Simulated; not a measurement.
Ideal-gas functions of CH5AlS, SMILES `[CH3][AlH][SH]` at 298.15 K and 1 bar, from a frequency run at PBE0-D4/def2-TZVP.

Molar mass 76.1 g/mol, point group Cs (symmetry number 1), electronic degeneracy 1, moments of inertia 26.805, 152.231, 175.929 u Å². Harmonic wavenumbers (cm⁻¹, unscaled): 55, 152, 279, 434, 468, 532, 642, 662, 698, 754, 1222, 1439, 1440, 1928, 2715, 3037, 3111, 3134.

Use S(trans) = R[1.5 ln M + 2.5 ln T − 1.1517]; rotational temperatures θ = 24.2544 K / I; S(rot) = R[ln(√π/σ · √(T³/θAθBθC)) + 1.5]; for each mode x = 1.438777 ν̃/T, S = R[x/(eˣ − 1) − ln(1 − e⁻ˣ)] and H = RT x/(eˣ − 1); 1 cm⁻¹ = 0.0119627 kJ/mol; R = 8.31446 J/(mol·K).

Question: By hand: the entropy, in J/(mol·K).

Answer: Translation 162.9. Rotation: θ = 0.9048, 0.1593, 0.1379 K, giving 104.6. Vibration, mode by mode: 19.37, 11.08, 6.44, 3.54, 3.11, 2.44, 1.60, 1.48, 1.29, 1.04, 0.16, 0.06, 0.06, 0.01, 0.00, 0.00, 0.00, 0.00, in all 51.7. Electronic 0.0. Sum 319.2 J/(mol·K).

Question: By hand: H − E and G − E in kJ/mol, counted from the electronic energy.

Answer: Zero-point energy ½ × 22702 × 0.0119627 = 135.8; thermal vibration 8.2; translation, rotation and pV give 4 RT = 9.9. H − E = 153.9 kJ/mol, and G − E = 153.9 − 298.15 × 319.2/1000 = 58.7 kJ/mol.

Vibration gives 16 % of the entropy, 19.4 J/(mol·K) of it from the mode under 150 cm⁻¹: soft modes count most, and the harmonic formula is weakest for them. The sum counts one conformer and one mirror image; others add a mixing term.

Wall times of runs on this molecule (8 atoms): PBE0-D4/def2-TZVP relaxation, 45 s; PBE0-D4/def2-TZVP vibrational analysis, 2.4 min. They ran on 2 threads (processor not recorded). The program was a development build.
